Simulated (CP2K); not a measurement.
# revPBE-D3(BJ)/TZV2P-MOLOPT-PBE-GTH (core potential) run of SiNH4F (SMILES N[SiH2]F)

Aim: the energy change on altering one bond length of SiNH4F at revPBE-D3(BJ)/TZV2P-MOLOPT-PBE-GTH (core potential), from 2 runs. 

The results are computed with CP2K 2026.2.

### Step 1. The molecule

SiNH4F: 7 atoms, total charge 0, spin state singlet. As SMILES, `N[SiH2]F`. The coordinates come from a PBE0-D4/def2-TZVP relaxation. This is one conformer, not always the lowest.

Bond lengths: N1–Si2 1.696 Å, Si2–F3 1.605 Å, N1–H4 1.006 Å, N1–H5 1.006 Å, Si2–H6 1.479 Å, Si2–H7 1.479 Å. Angles: N1–Si2–F3 114.6°, N1–Si2–H6 108.3°, N1–Si2–H7 108.3°, F3–Si2–H6 105.8°, F3–Si2–H7 105.8°, Si2–N1–H4 122.0°, Si2–N1–H5 122.0°, H6–Si2–H7 114.0°, H4–N1–H5 111.8°.

### Step 2. The energy at revPBE-D3(BJ)/TZV2P-MOLOPT-PBE-GTH (core potential)

Input file qs.inp:

```
&GLOBAL
  PROJECT_NAME qs
  RUN_TYPE ENERGY
  PRINT_LEVEL MEDIUM
&END GLOBAL

&FORCE_EVAL
  METHOD QS
  &DFT
    BASIS_SET_FILE_NAME BASIS_MOLOPT_UZH
    POTENTIAL_FILE_NAME POTENTIAL_UZH
    &QS
      METHOD GPW
      EPS_DEFAULT 1.0E-10
    &END QS
    &MGRID
      CUTOFF 400
      REL_CUTOFF 50
      NGRIDS 4
    &END MGRID
    &POISSON
      PERIODIC NONE
      POISSON_SOLVER MULTIPOLE
    &END POISSON
    &SCF
      SCF_GUESS ATOMIC
      EPS_SCF 1.0E-06
      MAX_SCF 30
      &OT
        MINIMIZER DIIS
        PRECONDITIONER FULL_ALL
      &END OT
      &OUTER_SCF
        EPS_SCF 1.0E-06
        MAX_SCF 10
      &END OUTER_SCF
    &END SCF
    &XC
      &XC_FUNCTIONAL
        &PBE
          PARAMETRIZATION REVPBE
        &END PBE
      &END XC_FUNCTIONAL
      &VDW_POTENTIAL
        POTENTIAL_TYPE PAIR_POTENTIAL
        &PAIR_POTENTIAL
          TYPE DFTD3(BJ)
          PARAMETER_FILE_NAME dftd3.dat
          REFERENCE_FUNCTIONAL revPBE
          R_CUTOFF 15
        &END PAIR_POTENTIAL
      &END VDW_POTENTIAL
    &END XC
    &PRINT
      &MOMENTS
        PERIODIC F
        REFERENCE COM
        MAX_MOMENT 1
      &END MOMENTS
      &MO_CUBES
        NLUMO 5
        NHOMO -1
        WRITE_CUBE F
      &END MO_CUBES
      &HIRSHFELD OFF
      &END HIRSHFELD
    &END PRINT
  &END DFT
  &SUBSYS
    &CELL
      ABC 10.5 9.3 10.2
      PERIODIC NONE
    &END CELL
    &COORD
      N     -0.761500     0.339000    -0.625200
      Si     0.531100    -0.115700     0.373400
      F      0.515100    -1.653900     0.829800
      H     -0.786600     0.105100    -1.603600
      H     -1.682200     0.513500    -0.258400
      H      0.455900     0.676200     1.620700
      H      1.789400     0.068000    -0.382300
    &END COORD
    &TOPOLOGY
      &CENTER_COORDINATES
      &END CENTER_COORDINATES
    &END TOPOLOGY
    &KIND N
      BASIS_SET TZV2P-MOLOPT-PBE-GTH-q5
      POTENTIAL GTH-PBE-q5
    &END KIND
    &KIND Si
      BASIS_SET TZV2P-MOLOPT-PBE-GTH-q4
      POTENTIAL GTH-PBE-q4
    &END KIND
    &KIND F
      BASIS_SET TZV2P-MOLOPT-PBE-GTH-q7
      POTENTIAL GTH-PBE-q7
    &END KIND
    &KIND H
      BASIS_SET TZV2P-MOLOPT-PBE-GTH-q1
      POTENTIAL GTH-PBE-q1
    &END KIND
  &END SUBSYS
&END FORCE_EVAL
```

Run with:

```
OMP_NUM_THREADS=1 cp2k.psmp qs.inp > qs.out
```

Standard output:

```text
CP2K| version string:                                       CP2K version 2026.2
 CP2K| Input file name                                                    qs.inp

 GLOBAL| Basis set file name                                    BASIS_MOLOPT_UZH
 GLOBAL| Potential file name                                       POTENTIAL_UZH
 GLOBAL| Coordinate file name                                      __STD_INPUT__
 GLOBAL| Method name                                                        CP2K
 GLOBAL| Project name                                                         qs
 GLOBAL| Run type                                                         ENERGY
 GLOBAL| FFT library                                                       FFTW3
 GLOBAL| Diagonalization library                                       ScaLAPACK
 GLOBAL| Global print level                                               MEDIUM
 GLOBAL| Total number of message passing processes                             1
 GLOBAL| Number of threads for this process                                    1
 GLOBAL| CPU model name                                                  UNKNOWN

 CELL| Volume [angstrom^3]:                                           996.030000
 CELL| Vector a [angstrom]:      10.500     0.000     0.000   |a| =    10.500000
 CELL| Vector b [angstrom]:       0.000     9.300     0.000   |b| =     9.300000
 CELL| Vector c [angstrom]:       0.000     0.000    10.200   |c| =    10.200000
 CELL| Angle (b,c), alpha [degree]:                                    90.000000
 CELL| Angle (a,c), beta  [degree]:                                    90.000000
 CELL| Angle (a,b), gamma [degree]:                                    90.000000
 CELL| Numerically orthorhombic:                                             YES
 CELL| Periodicity                                                          NONE

 GENERATE|  Preliminary Number of Bonds generated:                             0
 GENERATE|  Achieved consistency in connectivity generation.

 PW_GRID| Information for grid number                                          1
 PW_GRID| Cutoff [a.u.]                                                     28.9
 PW_GRID| spherical cutoff:                                                   NO
 PW_GRID|   Bounds   1              0      49                Points:          50
 PW_GRID|   Bounds   2              0      49                Points:          50
 PW_GRID|   Bounds   3              0      49                Points:          50
 PW_GRID| Volume element (a.u.^3)  0.5377E-01     Volume (a.u.^3)      6721.5437
 PW_GRID| Grid span                                                    HALFSPACE

 DFT| Spin restricted Kohn-Sham (RKS) calculation                            RKS
 DFT| Multiplicity                                                             1
 DFT| Number of spin states                                                    1
 DFT| Charge                                                                   0
 DFT| Self-interaction correction (SIC)                                       NO
 DFT| Cutoffs: density                                              1.000000E-10
 DFT|          gradient                                             1.000000E-10
 DFT|          tau                                                  1.000000E-10
 DFT|          cutoff_smoothing_range                               0.000000E+00
 DFT| XC density smoothing                                                  NONE
 DFT| XC derivatives                                                          PW

 FUNCTIONAL| PBE:

 vdW POTENTIAL|                                                   Pair Potential
 vdW POTENTIAL|          DFT-D3 (Version 3.1)
 vdW POTENTIAL|          Potential Form: S. Grimme et al, JCP 132: 154104 (2010)
 vdW POTENTIAL|          BJ Damping: S. Grimme et al, JCC 32: 1456 (2011)
 vdW POTENTIAL|          Cutoff Radius [Bohr]:                             28.35
 vdW POTENTIAL|          s6 Scaling Factor:                               1.0000
 vdW POTENTIAL|          a1 Damping Factor:                               0.5238
 vdW POTENTIAL|          s8 Scaling Factor:                               2.3550
 vdW POTENTIAL|          a2 Damping Factor:                               3.5016
 vdW POTENTIAL|          Cutoff for CN calculation:                   0.1000E-05

 QS| Method:                                                                 GPW
 QS| Density plane wave grid type                        NON-SPHERICAL FULLSPACE
 QS| Number of grid levels:                                                    4
 QS| Density cutoff [a.u.]:                                                200.0
 QS| Multi grid cutoff [a.u.]: 1) grid level                               200.0
 QS|                           2) grid level                                66.7
 QS|                           3) grid level                                22.2
 QS|                           4) grid level                                 7.4
 QS| Grid level progression factor:                                          3.0
 QS| Relative density cutoff [a.u.]:                                        25.0
 QS| Interaction thresholds: eps_pgf_orb:                                1.0E-05
 QS|                         eps_filter_matrix:                          0.0E+00
 QS|                         eps_core_charge:                            1.0E-12
 QS|                         eps_rho_gspace:                             1.0E-10
 QS|                         eps_rho_rspace:                             1.0E-10
 QS|                         eps_gvg_rspace:                             1.0E-05
 QS|                         eps_ppl:                                    1.0E-02
[... 173 lines left out ...]
  Step     Update method      Time    Convergence         Total energy    Change
[... 1 line left out ...]
  Decoupling Energy:                                               0.0022722540
[... 1 line left out ...]
  Decoupling Energy:                                               0.0089068941
[... 1 line left out ...]
  Decoupling Energy:                                               0.0006737800
[... 1 line left out ...]
  Decoupling Energy:                                               0.0000481428
[... 1 line left out ...]
  Decoupling Energy:                                               0.0004271684
[... 1 line left out ...]
  Decoupling Energy:                                               0.0001646048
[... 1 line left out ...]
  Decoupling Energy:                                               0.0001996310
[... 1 line left out ...]
  Decoupling Energy:                                               0.0001940696
[... 1 line left out ...]
  Decoupling Energy:                                               0.0001998128
[... 1 line left out ...]
  Decoupling Energy:                                               0.0002040431
[... 1 line left out ...]
  Decoupling Energy:                                               0.0002007801
[... 1 line left out ...]
  Decoupling Energy:                                               0.0001993552
[... 1 line left out ...]
  Decoupling Energy:                                               0.0002025772
[... 1 line left out ...]
  Decoupling Energy:                                               0.0002000722
[... 1 line left out ...]
  Decoupling Energy:                                               0.0002006313
[... 1 line left out ...]
  Decoupling Energy:                                               0.0002001941
[... 1 line left out ...]
  Decoupling Energy:                                               0.0002001728
    17 OT DIIS     0.15E+00    1.5     0.00006094       -40.6401119480 -3.65E-07
  Decoupling Energy:                                               0.0002001002
    18 OT DIIS     0.15E+00    1.4     0.00004016       -40.6401121183 -1.70E-07
  Decoupling Energy:                                               0.0002000358
    19 OT DIIS     0.15E+00    1.4     0.00002416       -40.6401122368 -1.18E-07
  Decoupling Energy:                                               0.0001999807
    20 OT DIIS     0.15E+00    1.4     0.00001567       -40.6401122658 -2.91E-08
  Decoupling Energy:                                               0.0002000470
    21 OT DIIS     0.15E+00    1.4     0.00000932       -40.6401122838 -1.80E-08
  Decoupling Energy:                                               0.0001999682
    22 OT DIIS     0.15E+00    1.4     0.00000539       -40.6401122904 -6.60E-09
  Decoupling Energy:                                               0.0002000115
    23 OT DIIS     0.15E+00    1.4     0.00000401       -40.6401122936 -3.18E-09
  Decoupling Energy:                                               0.0001999880
    24 OT DIIS     0.15E+00    1.4     0.00000283       -40.6401122948 -1.21E-09
  Decoupling Energy:                                               0.0001999911
    25 OT DIIS     0.15E+00    1.4     0.00000233       -40.6401122954 -6.17E-10
  Decoupling Energy:                                               0.0001999923
    26 OT DIIS     0.15E+00    1.4     0.00000189       -40.6401122957 -2.47E-10
  Decoupling Energy:                                               0.0001999967
    27 OT DIIS     0.15E+00    1.4     0.00000100       -40.6401122959 -1.80E-10

  *** SCF run converged in    27 steps ***

  Electronic density on regular grids:        -20.0000000871       -0.0000000871
  Core density on regular grids:               19.9999999987       -0.0000000013
  Total charge density on r-space grids:       -0.0000000884
  Total charge density g-space grids:          -0.0000000884

  Overlap energy of the core charge distribution:               0.00000026726604
  Self energy of the core charge distribution:               -105.08440040407739
  Core Hamiltonian energy:                                     29.90807049120981
  Hartree energy:                                              44.52980023266239
  Exchange-correlation energy:                                 -9.98415128857382
  Dispersion energy:                                           -0.00943159435165

  Total energy:                                               -40.64011229586464

  outer SCF iter =    1 RMS gradient =   0.10E-05 energy =        -40.6401122959
  outer SCF loop converged in   1 iterations or   27 steps

 !-----------------------------------------------------------------------------!
                     Mulliken Population Analysis

 #  Atom  Element  Kind  Atomic population                           Net charge
       1     N        1          5.249278                             -0.249278
       2     Si       2          3.329070                              0.670930
       3     F        3          7.364097                             -0.364097
       4     H        4          0.937195                              0.062805
       5     H        4          0.936809                              0.063191
       6     H        4          1.091902                             -0.091902
       7     H        4          1.091650                             -0.091650
 # Total charge                             20.000000                  0.000000

 !-----------------------------------------------------------------------------!

 ELECTRIC/MAGNETIC MOMENTS
  Reference Point [Bohr]             10.22053901      8.88258016     10.11087847
  Charges
    Electronic=    -20.00000000    Core=    20.00000000    Total=     0.00000000
  Dipoles are based on the traditional operator.
  Dipole moment [Debye]
    X= -0.1196903E+01 Y=  0.1031983E+01 Z= -0.1114589E+01  Total=      1.9338751

  Eigenvalues of the occupied subspace spin            1
 ---------------------------------------------
      -1.07313306     -0.78691644     -0.49920775     -0.45959028
      -0.40869853     -0.37994658     -0.37390915     -0.32820359
      -0.29036557     -0.24396132
 Fermi Energy [eV] :   -6.638525

  Using OT eigensolver for additional unoccupied orbitals spin            1
  Lowest Eigenvalues of the unoccupied subspace spin            1
 -----------------------------------------------------
 WARNING : did not converge in ot_eigensolver
 number of iterations          299  exceeded maximum
 current gradient / target gradient   6.5724689616238475E-004  /    1.0000000000000001E-005
      -0.00944547      0.00956096      0.04809161      0.06299828
       0.06538652

 HOMO - LUMO gap [eV] :    6.381501

 ENERGY| Total FORCE_EVAL ( QS ) energy [hartree]            -40.640112295864640

 MEMORY| Estimated peak process memory [MiB]                                 824

 -------------------------------------------------------------------------------
 ----                             MULTIGRID INFO                            ----
 -------------------------------------------------------------------------------
 count for grid        1:          49564          cutoff [a.u.]          200.00
 count for grid        2:          25308          cutoff [a.u.]           66.67
 count for grid        3:          18540          cutoff [a.u.]           22.22
 count for grid        4:           5150          cutoff [a.u.]            7.41
 total gridlevel count  :          98562

 -------------------------------------------------------------------------------
 -                                                                             -
 -                                T I M I N G                                  -
 -                                                                             -
 -------------------------------------------------------------------------------
 SUBROUTINE                       CALLS  ASD         SELF TIME        TOTAL TIME
                                MAXIMUM       AVERAGE  MAXIMUM  AVERAGE  MAXIMUM
 CP2K                                 1  1.0    0.113    0.113   41.509   41.509
 qs_energies                          1  2.0    0.000    0.000   40.918   40.918
 scf_env_do_scf                       1  3.0    0.000    0.000   39.084   39.084
 scf_env_do_scf_inner_loop           27  4.0    0.002    0.002   37.712   37.712
 qs_ks_update_qs_env                 28  5.0    0.000    0.000   33.589   33.589
 rebuild_ks_matrix                   27  6.0    0.000    0.000   33.587   33.587
 qs_ks_build_kohn_sham_matrix        27  7.0    0.003    0.003   33.586   33.586
 qs_vxc_create                       27  8.0    0.000    0.000   26.796   26.796
 xc_vxc_pw_create                    27  9.0    0.245    0.245   26.796   26.796
 fft_wrap_pw1pw2                    465 10.3    0.008    0.008   21.097   21.097
 fft_wrap_pw1pw2_200                300 11.8    0.107    0.107   20.446   20.446
 xc_rho_set_and_dset_create          27 10.0    0.166    0.166   17.743   17.743
 fft3d_s                            466 12.3   14.726   14.726   14.735   14.735
 xc_functional_eval                  27 11.0    0.000    0.000   12.503   12.503
 pbe_lda_eval                        27 12.0   12.503   12.503   12.503   12.503
 -------------------------------------------------------------------------------

 -------------------------------------------------------------------------------
```

Run time: 42 s. Hardware: 1 thread of Arm Neoverse V1, shared host; peak memory 0.8 GiB.

(Part 1 of 2 ends here.)
